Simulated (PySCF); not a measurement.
Compound: C₃HFO₂.
SMILES: `O=c1c(O)c1F`

Torsions of this conformer, `[O:1]=[c:2]1[c:3]([OH:4])[c:5]1[F:6]`: H–O4–C3–C2 0°.

The closed-shell ground state was solved at several levels (PySCF, density fitting, gas phase, non-relativistic). Geometry: PBE0-D3(BJ)/def2-SVP, one conformer, isolated molecule.

```tsv
level	basis functions	total energy (Eh)	HOMO (eV)	LUMO (eV)	gap (eV)	dipole (D)
PBE0/pcSseg-1	107	-364.6903	-7.61	0.15	7.76	3.26
B3LYP/pcJ-1	172	-365.1073	-7.34	-0.21	7.13	3.25
PBE0/def2-SVPD	137	-364.4773	-7.70	-0.64	7.06	3.37
```

Question: What might B97-2/pcSseg-2 (230 basis functions) give for the same quantities?

Answer: Total energy -365.1370 Eh, HOMO -7.34 eV, LUMO -0.46 eV, gap 6.88 eV, dipole 3.35 D.

Question: Over all these levels, which gives the widest orbital gap and which the narrowest?

Answer: PBE0/pcSseg-1 (global hybrid, 25 % exact exchange) has the widest, 7.76 eV, and B97-2/pcSseg-2 (global hybrid, 21 % exact exchange) the narrowest, 6.88 eV. Functional and basis both differ between the two, so the spread mixes both effects.

Question: How far do the dipole and the HOMO energy spread over the levels?

Answer: The dipole runs from 3.25 to 3.37 D (mean 3.31 D) and the HOMO from -7.70 to -7.34 eV.

Wall time of the runs with 7 atoms in the input: PBE0/pcSseg-1 NMR shielding, 5.5 s; B97-2/pcSseg-2 NMR shielding, 17 s; B3LYP/pcJ-1 indirect spin-spin coupling, 18 s; TDDFT PBE0/def2-SVPD, 26 s. They ran on one thread (processor not recorded). Each time covers all that its run computed.
